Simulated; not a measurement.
Compare A (`CC1=NC1C`) with its isomer B (`CC1(C)C=N1`).

Gas-phase electronic energies from the program, PBE0-D4/def2-TZVP geometries. CCSD(T)/CBS is the MP2 limit (def2-TZVPP, def2-QZVPP) plus CCSD(T) − MP2 in def2-TZVPP, frozen cores. Functionals use def2-TZVPP. B3LYP here is the variant with VWN-RPA as its local correlation; programs differ in this.

Q: Which isomer does CCSD(T)/CBS put lower? Give the gap. (Best estimate.)

A: the program gave: A, by 18.4 kJ/mol.

Q: Give E(B) − E(A) in kJ/mol with B2PLYP, HF/def2-TZVPP, B3LYP, CCSD(T)/def2-TZVPP, PBE0-D4, MP2/def2-TZVPP, CCSD/def2-TZVPP. (Estimate.)

A: The calculation gave: B2PLYP 24.3, HF/def2-TZVPP 28.3, B3LYP 27.6, CCSD(T)/def2-TZVPP 19.2, PBE0-D4 25.3, MP2/def2-TZVPP 19.3, CCSD/def2-TZVPP 20.3. None reverses the order clearly.

Largest T1 diagnostic: 0.011.

In def2-TZVPP, CCSD(T) changes the Hartree–Fock value by −9.1 kJ/mol (the triples alone add −1.1 kJ/mol) and MP2 changes it by −9.1 kJ/mol.

Wall-clock times of runs on species here (12 atoms): PBE0-D4/def2-TZVPP single point (2 runs), 1.9 to 2 s each; CCSD(T)/def2-TZVPP single point (2 runs), 1.7 to 2 min each. They ran on 4 threads of Arm Neoverse V2. The hosts were shared with other jobs. The program was a development build.
